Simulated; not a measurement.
Input file:

```yaml
crystal:
  periodic: [false, false, false]
  atoms:
    - {symbol: Ge, position_ang: [0.000000, -0.046080, 0.690037]}
    - {symbol: Na, position_ang: [0.000000, -0.003557, -2.201681]}
    - {symbol: H, position_ang: [0.000000, 3.402005, 0.487973]}
basis:
  gaussian: {orbitals: cc-pVDZ}
correlation: {method: fci, electrons: outside_noble_gas}
```

```sh
$ dft run in.yaml --threads 1 --pin off --events-out ev --progress --plain --max-ram 2393MiB
```

(1) Roughly how long does this take on 1 thread of Arm Neoverse V1, shared host, and how much host memory?

```
945 factors; integrals over basis functions are off by at most 2.2e-7 eV
mean field evaluation 1: about -60886.1540 eV, gradient 1.2e1 eV
mean field evaluation 2: about -60886.1664 eV, gradient 1.2e1 eV
mean field evaluation 4: about -60887.7645 eV, gradient 1.3e0 eV
mean field evaluation 8: about -60887.8001 eV, gradient 4.0e-2 eV
mean field evaluation 16: about -60873.9392 eV, gradient 1.2e1 eV
mean field evaluation 32: about -60886.4227 eV, gradient 2.6e-6 eV
mean field evaluation 64: about -60885.4249 eV, gradient 1.0e1 eV
mean field -60887.80013281 eV, -2237.5853836476 hartree, gradient 2.2e-6 eV, S^2 0.000000; 7 other end points of the search recorded, 0 dependent functions left out; unrestricted orbitals would lower it
determinant -60887.80013281 eV, -2237.5853836476 hartree, with singles and doubles -60891.48569549 eV, -2237.7208255779 hartree
determinant -60886.42270844 eV, -2237.5347642356 hartree, with singles and doubles -60890.11419011 eV, -2237.6704236847 hartree
determinant -60887.80013281 eV, -2237.5853836476 hartree, with singles and doubles -60891.50132571 eV, -2237.7213999780 hartree
unrestricted determinant -60889.80639628 eV, -2237.6591124700 hartree, S^2 1.8553
19 core orbitals not correlated: weight in the atoms' cores, before any rotation towards them, 1.000 or more for the frozen orbitals, at most 0.000 for the correlated occupied ones
reference -60887.80013281 eV, -2237.5853836476 hartree; 3, 3 occupied and 28, 28 virtual orbitals, 945 factors
state -60891.90598677 eV, -2237.7362709976 hartree
Total energy: -60891.90598677 eV, -2237.7362709976 hartree
```

Natural occupations: 1.9294 1.8120 1.4870 0.4981 0.1034 0.0781 0.0192 0.0178 0.0124 0.0088 0.0078 0.0064 0.0048 0.0048 0.0038 0.0021 0.0009 0.0007 0.0005 0.0004 0.0003 0.0002 0.0002 0.0002.

Answers

(1) 2.4 min wall and 1.1 GiB.
